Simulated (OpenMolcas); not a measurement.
**One shape, several levels: quartet BNH3**

We compute a comparison of 6 runs (UHF/STO-3G, UB3LYP/6-31G*, UM06-2X/def2-TZVPP, UPBE/def2-TZVPP, UPBE0/def2-TZVPP, UTPSS/def2-TZVPP) of quartet BNH3. 

The results are computed with OpenMolcas 26.06.

## (1) The molecule

BNH3 has 5 atoms, charge 0, and is taken as a quartet. As SMILES of the parent species, `B[NH]`. Geometry: relaxed at PBE0-D4/def2-TZVP. That shape belongs to the parent species and isn't relaxed for this state.

Bond lengths: B1–N2 1.329 Å, B1–H3 1.210 Å, B1–H4 1.204 Å, N2–H5 0.999 Å. Angles: B1–N2–H5 163.9°, N2–B1–H3 118.8°, N2–B1–H4 121.2°, H3–B1–H4 119.9°.

## (2) The energy at UHF/STO-3G (run 1)

Input file mol.input:

```
&GATEWAY
  BASLIB=$CurrDir
  COORD
  5
  angstrom
  B       -0.310800      -0.370100      -0.091600
  N        0.531200       0.655200      -0.019800
  H       -0.414800      -1.107400       0.862500
  H       -0.964100      -0.573100      -1.081900
  H        1.208400       1.321700       0.289300
  BASIS=STO-3G
  GROUP=NoSym

&SEWARD

&SCF
  UHF
  SPIN=4
  THRESHOLDS=1e-10 1e-07 1e-07 1e-05
  PRORBITALS=1 1
```

The basis set STO-3G is read from a file made from the Basis Set Exchange's data (not shown).

Run with:

```sh
$ export MOLCAS_MEM=1860
$ pymolcas mol.input > mol.log
```

Log:

```text
--- Start Module: gateway ---
[...]
--- Stop Module: gateway /rc=_RC_ALL_IS_WELL_ ---
--- Start Module: seward ---
[...]
      Basis functions           13
--- Stop Module: seward /rc=_RC_ALL_IS_WELL_ ---
--- Start Module: scf ---
[...]
       Convergence after  16 Iterations
[...]
::    Total SCF energy                                -79.5823230086
[...]
      Total spin, S                                     1.5052419776
[...]
      Total electronic charge=   15.000000
      Total            charge=   -0.000000
[...]
      Dipole Moment (debye):
      Origin of the operator (angstrom)=    0.1371    0.1690   -0.0433
                   X=  3.1728E+00               Y=  3.6396E+00               Z=  6.2676E-01           Total=  4.8689E+00
      Quadrupole Moment (debye*angstrom):
[...]
--- Stop Module: scf /rc=_RC_ALL_IS_WELL_ ---
[...]
```

Run time: 1.3 s. Hardware: 1 thread of Intel Xeon 6975P-C (Granite Rapids), shared host; peak memory 0.37 GiB.

## (3) A single-point energy at UB3LYP/6-31G(d) (Cartesian functions) (run 2)

Input file calc.input:

```
&GATEWAY
  BasLib=$CurrDir
  Coord
  5
  bohr
  B     -0.58732688    -0.69938764    -0.17309891
  N      1.00382252     1.23814856    -0.03741658
  H     -0.78385840    -2.09268271     1.62988878
  H     -1.82188496    -1.08300204    -2.04449469
  H      2.28354505     2.49765102     0.54669777
  Basis=6-31Gs
  Group=NoSym

&SEWARD
  GridInput
  Grid=UltraFine
  End of Grid

&SCF
  UHF
  Spin=4
  KSDFT=B3LYP
  Thresholds=1e-10 1e-07 1e-07 1e-05
  PrOrbitals=0
```

The basis set 6-31G* is read from a file made from the Basis Set Exchange's data (not shown).

Run with:

```sh
$ export MOLCAS_MEM=1860
$ pymolcas calc.input > calc.log
```

Log:

```text
--- Start Module: gateway ---
[...]
--- Stop Module: gateway /rc=_RC_ALL_IS_WELL_ ---
--- Start Module: seward ---
[...]
      Basis functions           36
--- Stop Module: seward /rc=_RC_ALL_IS_WELL_ ---
--- Start Module: scf ---
[...]
       Convergence after  17 Iterations
[...]
::    Total KS-DFT energy                             -81.1340938021
[...]
      Total spin, S                                     1.5021088063
[...]
      Total electronic charge=   15.000000
      Total            charge=   -0.000000
[...]
      Dipole Moment (debye):
      Origin of the operator (angstrom)=    0.1371    0.1690   -0.0433
                   X=  2.3887E+00               Y=  2.6123E+00               Z=  6.7368E-01           Total=  3.6034E+00
      Quadrupole Moment (debye*angstrom):
[...]
--- Stop Module: scf /rc=_RC_ALL_IS_WELL_ ---
[...]
```

Run time: 9 s. Hardware: 1 thread of Intel Xeon 6975P-C (Granite Rapids), shared host; peak memory 0.37 GiB.

Runs 3 to 5 aren't shown in full; the table further down has their settings and results.

## (4) A single-point energy at UTPSS/def2-TZVPP (run 6)

Input file test.inp:

```
&gateway
 baslib=$CurrDir
 coord
 5
 angstrom
 B       -0.310800      -0.370100      -0.091600
 N        0.531200       0.655200      -0.019800
 H       -0.414800      -1.107400       0.862500
 H       -0.964100      -0.573100      -1.081900
 H        1.208400       1.321700       0.289300
 basis=def2-TZVPP
 group=NoSym

&seward
 gridinput
 Grid=UltraFine
 End of Grid

&scf
 uhf
 spin=4
 ksdft=2
 1.0 MGGA_X_TPSS
 1.0 MGGA_C_TPSS
 thresholds=1e-10 1e-07 1e-07 1e-05
 prorbitals=1
```

The basis set def2-TZVPP is read from a file made from the Basis Set Exchange's data (not shown).

Run with:

```sh
$ export MOLCAS_MEM=1860
$ pymolcas test.inp > test.log
```

Log:

```text
--- Start Module: gateway ---
[...]
--- Stop Module: gateway /rc=_RC_ALL_IS_WELL_ ---
--- Start Module: seward ---
[...]
      Basis functions          104
--- Stop Module: seward /rc=_RC_ALL_IS_WELL_ ---
[...]
--- Start Module: scf ---
[...]
       Convergence after  20 Iterations
[...]
::    Total KS-DFT energy                             -81.1961839942
[...]
      Total spin, S                                     1.5023628993
[...]
      Total electronic charge=   15.000000
      Total            charge=   -0.000000
[...]
      Dipole Moment (debye):
      Origin of the operator (angstrom)=    0.1371    0.1690   -0.0433
                   X=  2.4551E+00               Y=  2.7112E+00               Z=  6.5001E-01           Total=  3.7150E+00
      Quadrupole Moment (debye*angstrom):
[...]
--- Stop Module: scf /rc=_RC_ALL_IS_WELL_ ---
[...]
```

It took 65 s on 1 thread of Intel Xeon 6975P-C (Granite Rapids), shared host; peak memory 0.59 GiB.

## (5) The series

```tsv
run	level	Cartesian functions	integration grid	energy (Eh)	dipole moment (D)	HOMO energy (eV)	⟨S²⟩	wall time
1	UHF/STO-3G	no	–	-79.582323	4.87	-2.83	3.771	1.3 s
2	UB3LYP/6-31G* (Cartesian functions)	yes	UltraFine	-81.134094	3.60	-2.06	3.758	9 s
3	UM06-2X/def2-TZVPP	no	UltraFine	-81.122232	3.82	-3.67	3.762	58 s
4	UPBE/def2-TZVPP	no	UltraFine	-81.059929	3.49	-2.01	3.757	41 s
5	UPBE0/def2-TZVPP	no	UltraFine	-81.068924	3.72	-2.98	3.761	39 s
6	UTPSS/def2-TZVPP	no	UltraFine	-81.196184	3.71	-2.00	3.759	65 s
```

## (6) Summary of results

| quantity | value |
| --- | --- |
| run 6: total energy | -81.19618 Eh |
| run 6: dipole moment | 3.71 D |
| run 6: HOMO energy (highest over α and β) | -2.00 eV |
| run 6: ⟨S²⟩ | 3.759 |

The dipole moment (its size) runs from 3.49 D (UPBE/def2-TZVPP) to 4.87 D (UHF/STO-3G). The two ends differ in method and basis. Totals of different functionals can't be ranked against each other. In run 1 the basis is minimal, so the values are rough. All runs together took 3.5 min, the longest 65 s.
